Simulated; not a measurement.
in.yaml

```yaml
crystal:
  periodic: [false, false, false]
  atoms:
    - {symbol: S, position_ang: [0.000000, 0.000000, 0.000000]}
    - {symbol: Br, position_ang: [0.000000, 0.000000, 2.025300]}
basis:
  gaussian: {orbitals: cc-pVDZ}
total_charge: 1
magnetization: {spin_polarized: true, initial_magnetization: 4}
correlation: {method: ccsdt, electrons: outside_noble_gas}
output: {forces: true}
```

```sh
$ dft run in.yaml --threads 1 --pin off --events-out ev --progress --plain --max-ram 2393MiB
```

Log:

```
847 factors; integrals over basis functions are off by at most 1.8e-7 eV
mean field evaluation 1: about -80799.9732 eV, gradient 7.6e0 eV
mean field evaluation 2: about -80800.2933 eV, gradient 7.6e0 eV
mean field evaluation 4: about -80800.9547 eV, gradient 1.4e0 eV
mean field evaluation 8: about -80801.0279 eV, gradient 1.0e-1 eV
mean field evaluation 16: about -80799.9736 eV, gradient 7.6e0 eV
mean field evaluation 32: about -80801.0283 eV, gradient 1.6e-6 eV
mean field evaluation 64: about -80799.4608 eV, gradient 3.6e0 eV
mean field evaluation 96: about -80801.0283 eV, gradient 8.3e-4 eV
mean field -80801.02829366 eV, -2969.3830208879 hartree, gradient 5.0e-6 eV, S^2 6.011486; 5 other end points of the search recorded, 0 dependent functions left out
determinant -80801.02829366 eV, -2969.3830208879 hartree, with singles and doubles -80806.75785439 eV, -2969.5935783611 hartree
determinant -80799.66821190 eV, -2969.3330388053 hartree, with singles and doubles -80805.69689501 eV, -2969.5545888231 hartree
19 core orbitals not correlated: weight in the atoms' cores, before any rotation towards them, 1.000 or more for the frozen orbitals, at most 0.000 for the correlated occupied ones
reference -80801.02829366 eV, -2969.3830208879 hartree; 8, 4 occupied and 18, 22 virtual orbitals, 847 factors
second order -4.90601248 eV of doubles, -0.00000000 eV of singles
cycle   1  -5.51050480 eV  change   -6.0e-1 eV  update   6.7e-2
cycle   2  -5.80023207 eV  change   -2.9e-1 eV  update   2.7e-2
cycle   3  -5.86172552 eV  change   -6.1e-2 eV  update   1.6e-2
cycle   4  -5.86248249 eV  change   -7.6e-4 eV  update   8.0e-3
cycle   5  -5.86299035 eV  change   -5.1e-4 eV  update   3.3e-3
cycle   6  -5.86253933 eV  change    4.5e-4 eV  update   1.1e-3
cycle   7  -5.86259331 eV  change   -5.4e-5 eV  update   2.9e-4
cycle   8  -5.86277291 eV  change   -1.8e-4 eV  update   9.2e-5
cycle   9  -5.86273436 eV  change    3.9e-5 eV  update   2.5e-5
cycle  10  -5.86272071 eV  change    1.4e-5 eV  update   9.1e-6
cycle  11  -5.86272640 eV  change   -5.7e-6 eV  update   3.1e-6
cycle  12  -5.86272935 eV  change   -3.0e-6 eV  update   1.3e-6
cycle  13  -5.86272982 eV  change   -4.7e-7 eV  update   4.4e-7
the calculation of the forces begins
Total energy: -80806.89102348 eV, -2969.5984722350 hartree
Atom 0 at     0.000000     0.000000     0.000000 Å, force    -0.000000    -0.000000   -14.506407 eV/Å
Atom 1 at     0.000000     0.000000     2.025300 Å, force    -0.000000    -0.000000    14.506407 eV/Å
Dipole moment:    -0.000000     0.000000    -0.253131 e Å
```

Forces (eV/Å):
```
S     0.000   0.000 -14.506
Br    0.000   0.000  14.506
```

Ran on 1 thread of Arm Neoverse V1, shared host: 24 s wall, 0.43 GiB peak host memory.
